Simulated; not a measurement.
For zinc-blende MgS (metastable phase), PBE-D3(BJ) (PAW) gives:

equilibrium lattice constant a: 5.627 Å
cohesive energy: 3.98 eV/atom

Task: What does r²SCAN-D4 (plane waves, PAW) give for the same quantities?

Result: 
- lattice constant a: 5.644 Å (increases by 0.3 %)
- cohesive energy: 4.07 eV/atom (increases by 0.09 eV/atom)

Changes are worked out from the printed values.

Unless a cell is named, each level is at its own relaxed cell (PBE-D3(BJ) 22.27, r²SCAN-D4 22.47 Å³/atom).

The program's density-functional and Hartree–Fock values are scalar-relativistic unless marked +SOC, with PAW data made under PBE.
